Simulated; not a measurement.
Two isomers of C5H8: A = `C=C/C=C\C`, B = `C=C=C(C)C`.

Isolated molecules relaxed with PBE0-D4/def2-TZVP; ΔE leaves out vibrations. CCSD(T)/CBS adds triple-zeta CCSD(T) − MP2 to the extrapolated MP2 energy (def2 sets, frozen cores). Functionals use def2-TZVPP. B3LYP here is the variant with VWN-RPA as its local correlation; programs differ in this. Each species was taken in one conformer, which may not be the lowest.

Question: Which is lower in electronic energy at CCSD(T)/CBS, and by how much? (An estimate is asked.)

Answer: The calculation gave: A, by 11.5 kcal/mol.

Question: Give E(B) − E(A) in kcal/mol with B3LYP-D4, B2PLYP, HF/def2-TZVPP, CCSD/def2-TZVPP, MP2/def2-TZVPP, B3LYP, r2SCAN-D4. (Estimate.)

Answer: the program gave: B3LYP-D4 10.7, B2PLYP 11.0, HF/def2-TZVPP 12.1, CCSD/def2-TZVPP 11.1, MP2/def2-TZVPP 11.1, B3LYP 10.7, r2SCAN-D4 10.3. None reverses the order clearly.

Question: Does the order hold for the free energy at 298.15 K (harmonic terms from PBE0-D4)? (Best estimate.)

Answer: the program gave: Yes: G(B) − G(A) = +11.0 kcal/mol, for one conformer each.

Largest T1 diagnostic: 0.011.

In def2-TZVPP, CCSD(T) changes the Hartree–Fock value by −0.8 kcal/mol (the triples alone add +0.2 kcal/mol) and MP2 changes it by −1.0 kcal/mol. Leaving LDA and LC-ωPBE aside and taking each functional with its dispersion term where it has one, the values, not all of them listed here, spread over 1.7 kcal/mol, from ωB97M-V to BHLYP-D4.

Wall-clock times of runs on species here (13 atoms): LC-wPBE/def2-TZVPP single point (2 runs), 2.2 to 2.7 s each; B3LYP-D4/def2-TZVPP single point (2 runs), 3.8 to 4.6 s each; wB97M-V/def2-TZVPP single point (2 runs), 9 to 12 s each; CCSD(T)/def2-TZVPP single point (2 runs), 2.5 to 3.2 min each. They ran on 4 threads of Arm Neoverse V1 or Arm Neoverse V2. The hosts were shared, so the times are rough. The program was a development build.
